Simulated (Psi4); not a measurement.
# BNH3Cl (SMILES NBCl): TPSSh/aug-cc-pVDZ, part 2 of 2

Psi4 1.11.

**3. The triplet: energy and gradient at UTPSSh/aug-cc-pVDZ**

The input, calc.in:

```
memory 2200 mb

molecule m {
  0 3
  N
  B 1 R2
  Cl 2 R3 1 A3
  H 1 R4 2 A4 3 D4
  H 1 R5 4 A5 2 D5
  H 2 R6 1 A6 4 D6

  R2 = 1.382693
  R3 = 1.767892
  A3 = 119.71538
  R4 = 1.005162
  A4 = 122.18092
  D4 = 179.98562
  R5 = 1.006328
  A5 = 114.654
  D5 = -179.99702
  R6 = 1.190998
  A6 = 121.49681
  D6 = -0.00695
  symmetry c1
  no_reorient
  no_com
}

set globals {
  basis                aug-cc-pVDZ
  reference            uks
  puream               true
  e_convergence        1e-09
  d_convergence        1e-08
  scf_type             pk
  dft_radial_points    99
  dft_spherical_points 590
  maxiter              100
}

result, w = gradient('tpssh', return_wfn=True)
oeprop(w, 'QUADRUPOLE', 'WIBERG_LOWDIN_INDICES', 'MAYER_INDICES', title='TPSSH')
print_variables()
```

On the command line:

```
$ psi4 -n 1 calc.in calc.out
```

calc.out:

```text
Psi4 1.11 release

gradient() will perform analytic gradient computation.

   => Loading Basis Set <=

    Name: AUG-CC-PVDZ
    Role: ORBITAL
    Keyword: BASIS

         ---------------------------------------------------------
                                   SCF
                              UKS Reference
                        1 Threads,   2098 MiB Core
         ---------------------------------------------------------

  ==> Geometry <==

    Molecular point group: c1
    Full point group: C1

    Geometry (in Angstrom), charge = 0, multiplicity = 3:

       Center              X                  Y                   Z               Mass
    ------------   -----------------  -----------------  -----------------  -----------------
         N            0.000001379130     0.835805737986    -1.510112286576    14.003074004430
         B            0.000001379130     0.835805737986    -0.127419286576    11.009305360000
         CL           0.000001379130    -0.699605788066     0.748910314276    34.968852682000
         H           -0.000212138070     1.686545247789    -2.045455995902     1.007825032230
         H            0.000260370843    -0.006589259101    -2.060627177738     1.007825032230
         H           -0.000130312392     1.851333105223     0.494818919463     1.007825032230

  Running in c1 symmetry.

  Rotational constants: A =      1.72123  B =      0.18407  C =      0.16629 [cm^-1]
  Rotational constants: A =  51601.13643  B =   5518.26349  C =   4985.14809 [MHz]
  Nuclear repulsion =   85.398168552901993

  Charge       = 0
  Multiplicity = 3
  Electrons    = 32
  Nalpha       = 17
  Nbeta        = 15

  ==> Algorithm <==

  SCF Algorithm Type is PK.
  DIIS enabled.
  MOM disabled.
  Fractional occupation disabled.
  Guess Type is SAD.
  Energy threshold   = 1.00e-09
  Density threshold  = 1.00e-08
  Integral threshold = 1.00e-12

  ==> Primary Basis <==

  Basis Set: AUG-CC-PVDZ
    Blend: AUG-CC-PVDZ
    Number of shells: 44
    Number of basis functions: 100
    Number of Cartesian functions: 106
    Spherical Harmonics?: true
    Max angular momentum: 2

  ==> DFT Potential <==

   => LibXC <=

    Version 7.1.2

   => Composite Functional: TPSSH <=

    TPSSh Hyb-GGA Exchange-Correlation Functional

    Deriv               =              1
    GGA                 =           TRUE
    Meta                =           TRUE

    Exchange Hybrid     =           TRUE
    MP2 Hybrid          =          FALSE

   => Exchange Functionals <=

    0.9000   Tao, Perdew, Staroverov & Scuseria

   => Exact (HF) Exchange <=

    0.1000               HF

   => Correlation Functionals <=

    1.0000   Tao, Perdew, Staroverov & Scuseria

   => LibXC Density Thresholds  <==

    XC_HYB_MGGA_XC_TPSSH:  1.00E-15

   => Molecular Quadrature <=

    Radial Scheme          =       TREUTLER
    Pruning Scheme         =           NONE
    Nuclear Scheme         =       TREUTLER

    Blocking Scheme        =         OCTREE
    BS radius alpha        =              1
    Pruning alpha          =              1
    Radial Points          =             99
    Spherical Points       =            590
    Total Points           =         337825
    Total Blocks           =           2500
    Max Points             =            256
    Max Functions          =            100
    Weights Tolerance      =       1.00E-15

  ==> Integral Setup <==

  Using in-core PK algorithm.
   Calculation information:
      Number of atoms:                   6
      Number of AO shells:              44
      Number of primitives:            124
      Number of atomic orbitals:       106
      Number of basis functions:       100

      Integral cutoff                 1.00e-12
      Number of threads:                 1

  Performing in-core PK
  Using 25507550 doubles for integral storage.
  We computed 490138 shell quartets total.
  Whereas there are 490545 unique shell quartets.

  ==> DiskJK: Disk-Based J/K Matrices <==

    J tasked:                  Yes
    K tasked:                  Yes
    wK tasked:                  No
    Memory [MiB]:              762
    Schwarz Cutoff:          1E-12

  Cached 33.4% of DFT collocation blocks in 0.785 [GiB].

  Minimum eigenvalue in the overlap matrix is 2.5275223209E-04.
  Reciprocal condition number of the overlap matrix is 2.8285009744E-05.
    Using symmetric orthogonalization.

  ==> Pre-Iterations <==

  SCF Guess: Superposition of Atomic Densities via on-the-fly atomic UHF (no occupation information).

   -------------------------
    Irrep   Nso     Nmo
   -------------------------
     A        100     100
   -------------------------
    Total     100     100
   -------------------------

  ==> Iterations <==

                        Total Energy        Delta E     RMS |[F,P]|

   @UKS iter SAD:  -541.23747673854302   -5.41237e+02   0.00000e+00
   @UKS iter   1:  -540.89470385115044    3.42773e-01   1.05025e-02 DIIS/ADIIS
   @UKS iter   2:  -538.51117786823693    2.38353e+00   2.03653e-02 DIIS/ADIIS
   @UKS iter   3:  -541.45829640190527   -2.94712e+00   1.68896e-03 DIIS/ADIIS
   @UKS iter   4:  -541.37667532268506    8.16211e-02   4.55058e-03 DIIS/ADIIS
   @UKS iter   5:  -541.45384003813342   -7.71647e-02   2.85229e-03 DIIS/ADIIS
   @UKS iter   6:  -541.48765893366931   -3.38189e-02   1.81734e-03 DIIS/ADIIS
   @UKS iter   7:  -541.50783740867030   -2.01785e-02   5.30662e-04 DIIS/ADIIS
   @UKS iter   8:  -541.51008639495024   -2.24899e-03   1.17589e-04 DIIS/ADIIS
   @UKS iter   9:  -541.51008566999383    7.24956e-07   1.21682e-04 DIIS/ADIIS
   @UKS iter  10:  -541.51018643655925   -1.00767e-04   4.28447e-05 DIIS
   @UKS iter  11:  -541.51019878699947   -1.23504e-05   3.24869e-06 DIIS
   @UKS iter  12:  -541.51019887057794   -8.35785e-08   1.83576e-06 DIIS
   @UKS iter  13:  -541.51019889158681   -2.10089e-08   3.24496e-07 DIIS
   @UKS iter  14:  -541.51019889252791   -9.41100e-10   9.21066e-08 DIIS
   @UKS iter  15:  -541.51019889260238   -7.44649e-11   2.70612e-08 DIIS
   @UKS iter  16:  -541.51019889260670   -4.32010e-12   1.36775e-08 DIIS
   @UKS iter  17:  -541.51019889260874   -2.04636e-12   4.14283e-09 DIIS
  Energy and wave function converged.
[... 8 lines left out ...]
   @Spin Contamination Metric:   8.512632091E-03
   @S^2 Expected:                2.000000000E+00
   @S^2 Observed:                2.008512632E+00
   @S   Expected:                1.000000000E+00
   @S   Observed:                1.000000000E+00
[... 38 lines left out ...]
    Final Occupation by Irrep:
[... 6 lines left out ...]
  @UKS Final Energy:  -541.51019889260874
[... 3 lines left out ...]
    Nuclear Repulsion Energy =             85.3981685529019927
    One-Electron Energy =                -913.5706228011119947
    Two-Electron Energy =                 323.1437873309492943
    DFT Exchange-Correlation Energy =     -36.4815319753480125
    Empirical Dispersion Energy =           0.0000000000000000
    VV10 Nonlocal Energy =                  0.0000000000000000
    Total Energy =                       -541.5101988926087415
[... 23 lines left out ...]
 Dipole X            :         -0.0000839           -0.0000795           -0.0001634
 Dipole Y            :         -3.1721914            3.1514198           -0.0207716
 Dipole Z            :          2.1141664           -3.9451271           -1.8309607
[... 95 lines left out ...]
    Weights Tolerance      =       1.00E-15
[... 24 lines left out ...]
 Dipole X            :         -0.0000839           -0.0000795           -0.0001634
 Dipole Y            :         -3.1721914            3.1514198           -0.0207716
 Dipole Z            :          2.1141664           -3.9451271           -1.8309607
[... 34 lines left out ...]
  Alpha Contribution:
  Irrep: 1 Size: 6 x 6

                 1                   2                   3                   4                   5

    1     0.00000000000000     0.37393590676694     0.00908429113595     0.51453797531148     0.48385233308674
    2     0.37393590676694     0.00000000000000     0.33954126466268    -0.02647406689049    -0.03156122435983
    3     0.00908429113595     0.33954126466268     0.00000000000000     0.00035761710065     0.01809475798439
    4     0.51453797531148    -0.02647406689049     0.00035761710065     0.00000000000000    -0.02763448457013
    5     0.48385233308674    -0.03156122435983     0.01809475798439    -0.02763448457013     0.00000000000000
    6     0.01998357263307     0.31462932647273     0.03114166883546     0.00624569172191     0.00939986590029

                 6

    1     0.01998357263307
    2     0.31462932647273
    3     0.03114166883546
    4     0.00624569172191
    5     0.00939986590029
    6     0.00000000000000

  Beta Contribution:
  Irrep: 1 Size: 6 x 6

                 1                   2                   3                   4                   5

    1     0.00000000000000     0.48411009187348     0.29267568112202     0.50869647797005     0.47569007532057
    2     0.48411009187348     0.00000000000000     0.46516316862077    -0.02696482133845    -0.03486090885953
    3     0.29267568112202     0.46516316862077     0.00000000000000     0.00257778960773     0.03092571629195
    4     0.50869647797005    -0.02696482133845     0.00257778960773     0.00000000000000    -0.03032352925729
    5     0.47569007532057    -0.03486090885953     0.03092571629195    -0.03032352925729     0.00000000000000
    6     0.01969045047891     0.35909297989227     0.03441343334125     0.00753425467633     0.01067439261394

                 6

    1     0.01969045047891
    2     0.35909297989227
    3     0.03441343334125
    4     0.00753425467633
    5     0.01067439261394
    6     0.00000000000000

  Atomic Valences:

 #  #
 Irrep: 1
      1:    3.182256855699205
      2:    2.216611716840567
      3:    1.223975388702850
      4:    0.928552904331798
      5:    0.904256994151098
      6:    0.812805636566152

  Wiberg Bond Indices using Orthogonal Lowdin Orbitals:

  Total Bond Index:
  Irrep: 1 Size: 6 x 6

                 1                   2                   3                   4                   5

    1     0.00000000000000     1.56264275086969     0.50284442778023     1.05164114646183     1.05350168039427
    2     1.56264275086969     0.00000000000000     2.06535895994684     0.19311243297425     0.19611703399333
    3     0.50284442778023     2.06535895994684     0.00000000000000     0.04622124286926     0.07161294529111
    4     1.05164114646183     0.19311243297425     0.04622124286926     0.00000000000000     0.15837592265102
    5     1.05350168039427     0.19611703399333     0.07161294529111     0.15837592265102     0.00000000000000
    6     0.23424274712506     0.95188261652705     0.20725065710187     0.03208017207652     0.01830214941857

                 6

    1     0.23424274712506
    2     0.95188261652705
    3     0.20725065710187
    4     0.03208017207652
    5     0.01830214941857
    6     0.00000000000000

  Alpha Contribution:
  Irrep: 1 Size: 6 x 6

                 1                   2                   3                   4                   5

    1     0.00000000000000     0.90246244754854     0.15307380182277     0.56814092559170     0.57065767351770
    2     0.90246244754854     0.00000000000000     1.07666877633627     0.09764219105616     0.09880941709197
    3     0.15307380182277     1.07666877633627     0.00000000000000     0.01303882342800     0.02445361282909
    4     0.56814092559170     0.09764219105616     0.01303882342800     0.00000000000000     0.08120443751066
    5     0.57065767351770     0.09880941709197     0.02445361282909     0.08120443751066     0.00000000000000
    6     0.12911310267193     0.53611652175828     0.10890240501987     0.01585478844739     0.00924165776986

                 6

    1     0.12911310267193
    2     0.53611652175828
    3     0.10890240501987
    4     0.01585478844739
    5     0.00924165776986
    6     0.00000000000000

  Beta Contribution:
  Irrep: 1 Size: 6 x 6

                 1                   2                   3                   4                   5

    1     0.00000000000000     0.66018030332115     0.34977062595746     0.48350022087013     0.48284400687657
    2     0.66018030332115     0.00000000000000     0.98869018361058     0.09547024191809     0.09730761690136
    3     0.34977062595746     0.98869018361058     0.00000000000000     0.03318241944126     0.04715933246203
    4     0.48350022087013     0.09547024191809     0.03318241944126     0.00000000000000     0.07717148514036
    5     0.48284400687657     0.09730761690136     0.04715933246203     0.07717148514036     0.00000000000000
    6     0.10512964445314     0.41576609476876     0.09834825208201     0.01622538362913     0.00906049164871

                 6

    1     0.10512964445314
    2     0.41576609476876
    3     0.09834825208201
    4     0.01622538362913
    5     0.00906049164871
    6     0.00000000000000

  Atomic Valences:

 #  #
 Irrep: 1
      1:    4.404872752631080
      2:    4.969113794311159
      3:    2.893288232989325
      4:    1.481430917032877
      5:    1.497909731748305
      6:    1.443758342249073

  Variable Map:
  ----------------------------------------------------------------------------
  "CURRENT ENERGY"              =>    -541.510198892609
  "CURRENT REFERENCE ENERGY"    =>    -541.510198892609
  "DD SOLVATION ENERGY"         =>       0.000000000000
  "DFT FUNCTIONAL TOTAL ENERGY" =>    -541.510198892609
  "DFT TOTAL ENERGY"            =>    -541.510198892609
  "DFT VV10 ENERGY"             =>       0.000000000000
  "DFT XC ENERGY"               =>     -36.481531975348
  "GRID ELECTRONS ALPHA"        =>      17.000005837322
  "GRID ELECTRONS BETA"         =>      14.999999869382
  "GRID ELECTRONS TOTAL"        =>      32.000005706703
  "NUCLEAR REPULSION ENERGY"    =>      85.398168552902
  "ONE-ELECTRON ENERGY"         =>    -913.570622801112
  "PCM POLARIZATION ENERGY"     =>       0.000000000000
  "PE ENERGY"                   =>       0.000000000000
  "SCF ITERATION ENERGY"        =>    -541.510198892609
  "SCF ITERATIONS"              =>      17.000000000000
  "SCF TOTAL ENERGY"            =>    -541.510198892609
  "TWO-ELECTRON ENERGY"         =>     323.143787330949
  "XC GRID RADIAL POINTS"       =>      99.000000000000
  "XC GRID SPHERICAL POINTS"    =>     590.000000000000
  "XC GRID TOTAL POINTS"        =>  337825.000000000000

  Array Variable Map:
  ----------------------------------------------------------------------------
  "CURRENT DIPOLE"              =>      -0.000163447954 ... -1.830960718318 1 by 3
  "CURRENT GRADIENT"            =>       0.000008375833 ... 0.001374278674 6 by 3
  "DFT TOTAL GRADIENT"          =>       0.000008375833 ... 0.001374278674 6 by 3
  "SCF DIPOLE"                  =>      -0.000163447954 ... -1.830960718318 1 by 3
  "SCF TOTAL ENERGIES"          =>    -541.237476738543 ... -541.510198892609 1 by 18
  "SCF TOTAL GRADIENT"          =>       0.000008375833 ... 0.001374278674 6 by 3
  "TPSSH DIPOLE"                =>      -0.000163447954 ... -1.830960718318 1 by 3
  "TPSSH QUADRUPOLE"            =>     -21.627902694342 ... -12.977011137191 1 by 6

    Psi4 run time: 0:02:51.10
```

It took 2.9 min on 1 thread of AMD EPYC 7R43 (Zen 3), shared host; peak memory 1.3 GiB.

**4. What came out**

The summary covers parts 1 to 2.

At TPSSh/aug-cc-pVDZ:

```
                                        quantity          value
                           singlet: total energy  -541.73281 Eh
                          singlet: dipole moment         2.72 D
                            singlet: HOMO energy       -7.68 eV
                            singlet: LUMO energy       -0.39 eV
                          singlet: HOMO–LUMO gap        7.29 eV
                           triplet: total energy  -541.51020 Eh
                          triplet: dipole moment         4.65 D
     triplet: HOMO energy (highest over α and β)       -1.86 eV
                                   triplet: ⟨S²⟩          2.009
               triplet: largest force on an atom     6.638 eV/Å
vertical energy of the triplet above the singlet       6.058 eV
```

In words: At this shape the triplet lies 6.06 eV (584 kJ/mol) above the singlet. 
